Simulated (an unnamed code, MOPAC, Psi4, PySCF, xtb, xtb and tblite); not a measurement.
Internal rotation in SMILES CC(=O)O (C2H4O2). Scanned: dihedral O4–C2–O3–H8; all other coordinates were relaxed at B3LYP-D3(BJ)/def2-SVP. Points at φ and −φ are mirror images.

Geometry of the scan point at 20° (Å):
```
8

C     -0.9662    -0.1528     0.0094
C      0.4431     0.3373    -0.1989
O      1.3439    -0.4685     0.4131
O      0.7686     1.2837    -0.8681
H     -1.6562     0.4264    -0.6149
H     -1.0318    -1.2238    -0.2349
H     -1.2404    -0.0459     1.0709
H      2.1756     0.0304     0.4756
```

GFN2-xTB, on its own relaxed geometries (the stored frames are those of B3LYP-D3(BJ)/def2-SVP) (xtb and tblite); PBE0/def2-TZVP // B3LYP-D3(BJ)/def2-SVP (Psi4); PBE0-D3(BJ)/def2-TZVP // B3LYP-D3(BJ)/def2-SVP (Psi4); PBE/def2-TZVP // B3LYP-D3(BJ)/def2-SVP (Psi4); PBE-D3(BJ)/def2-TZVP // B3LYP-D3(BJ)/def2-SVP (Psi4); r2SCAN/def2-TZVP // B3LYP-D3(BJ)/def2-SVP (Psi4); RHF/cc-pVTZ // B3LYP-D3(BJ)/def2-SVP (unnamed code); MP2/cc-pVTZ = MP2 on RHF/cc-pVTZ, frozen core // B3LYP-D3(BJ)/def2-SVP (unnamed code); CCSD/cc-pVTZ = CCSD on RHF/cc-pVTZ, frozen core // B3LYP-D3(BJ)/def2-SVP (unnamed code); CCSD(T)/cc-pVTZ = CCSD(T) on RHF/cc-pVTZ, frozen core // B3LYP-D3(BJ)/def2-SVP (unnamed code); PM6, restricted, heats of formation // B3LYP-D3(BJ)/def2-SVP (MOPAC); PM3, restricted, heats of formation // B3LYP-D3(BJ)/def2-SVP (MOPAC); GFN1-xTB // B3LYP-D3(BJ)/def2-SVP (xtb); RKS-B3LYP/6-31G* = restricted B3LYP/6-31G*, spherical d // B3LYP-D3(BJ)/def2-SVP run with PySCF; RHF/6-31G* = restricted Hartree-Fock/6-31G*, spherical d // B3LYP-D3(BJ)/def2-SVP run with PySCF 2.14.0; RKS-B3LYP/LANL2DZ = restricted B3LYP/LANL2DZ // B3LYP-D3(BJ)/def2-SVP in PySCF; RHF/LANL2DZ = restricted Hartree-Fock/LANL2DZ // B3LYP-D3(BJ)/def2-SVP run with PySCF.

Least-squares fit of E(φ) = a0 + Σ (a_n cos nφ + b_n sin nφ), n = 1 to 4, to the 18 scan points, in kcal/mol above the lowest point of each profile (levels whose profile four harmonics don't fit are not listed):

```csv
method,a0,a1,b1,a2,b2,a3,b3,a4,b4,rms of fit
GFN2-xTB,7.89,-2.99,0.00,-5.03,0.00,-0.04,0.00,0.19,0.00,0.01
PBE0/def2-TZVP,7.85,-2.58,0.00,-5.25,0.00,-0.10,0.00,0.11,0.00,0.02
PBE0-D3(BJ)/def2-TZVP,7.83,-2.56,0.00,-5.25,0.00,-0.11,0.00,0.11,0.00,0.02
PBE/def2-TZVP,7.82,-2.47,0.00,-5.40,0.00,-0.07,0.00,0.15,0.00,0.02
PBE-D3(BJ)/def2-TZVP,7.79,-2.44,0.00,-5.40,0.00,-0.07,0.00,0.15,0.00,0.02
r2SCAN/def2-TZVP,8.01,-2.55,0.00,-5.49,0.00,-0.08,0.00,0.13,0.00,0.02
RHF/cc-pVTZ,7.74,-2.86,0.00,-4.72,0.00,-0.18,0.00,0.02,0.00,0.00
MP2/cc-pVTZ,7.85,-2.64,0.00,-5.16,0.00,-0.12,0.00,0.09,0.00,0.01
CCSD/cc-pVTZ,7.57,-2.58,0.00,-4.90,0.00,-0.15,0.00,0.07,0.00,0.01
CCSD(T)/cc-pVTZ,7.60,-2.54,0.00,-5.00,0.00,-0.14,0.00,0.09,0.00,0.01
PM6,5.93,-2.75,0.00,-3.39,0.00,0.12,0.00,0.09,0.00,0.01
PM3,4.63,-1.82,0.00,-2.85,0.00,-0.01,0.00,0.06,0.00,0.01
GFN1-xTB,7.93,-3.62,0.00,-4.31,0.00,-0.05,0.00,0.07,0.00,0.01
RKS-B3LYP/6-31G*,8.47,-2.92,0.00,-5.48,0.00,-0.15,0.00,0.10,0.00,0.01
RHF/6-31G*,8.57,-3.36,0.00,-5.00,0.00,-0.21,0.00,0.00,0.00,0.00
RKS-B3LYP/LANL2DZ,8.06,-3.36,0.00,-4.77,0.00,-0.01,0.00,0.11,0.00,0.02
RHF/LANL2DZ,7.85,-3.73,0.00,-4.03,0.00,-0.08,0.00,0.00,0.00,0.01
```
